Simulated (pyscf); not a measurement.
Elementary routes open to H₂N–Ga(Cl)–Cl + H₂ in the gas phase (singlet surface):
A. NH₃ + Cl–GaH–Cl (Ga–N, H–H broken; H–N, Ga–H formed)
B. H₂N–GaH–Cl + HCl (Cl–Ga, H–H broken; Ga–H, Cl–H formed)

Optimised with ωB97X-D3(BJ)/def2-SVP in PySCF.

### Question
Rank the routes by free-energy barrier at 298 K, lowest first, for ωB97M-D3(BJ)/def2-TZVP energies (ideal gas, 1 atm, RRHO with modes under 100 cm⁻¹ raised to 100, one conformer, R ln 2 for chiral ones without a mode under 150 cm⁻¹).

### Answer
A (1.40 eV), B (1.90 eV)

Route A is the fastest of these, ahead of the next by 0.50 eV. The most stable products are those of A (ΔG = +0.19 eV), so kinetics and thermodynamics agree. At 1200 K A is still the fastest. A: On the product side the descent ends in an adduct with a Ga–N contact, 1.38 eV under the separated species and 2.12 eV under the saddle at ωB97X-D3(BJ)/def2-TZVP. B: On the product side the descent ends in a complex, 0.27 eV under the separated species and 0.79 eV under the saddle at ωB97X-D3(BJ)/def2-TZVP. Only these routes are compared; each barrier is that of the saddle found, and lower ones may exist. Elements up to Kr have no core potential and no relativistic terms here.
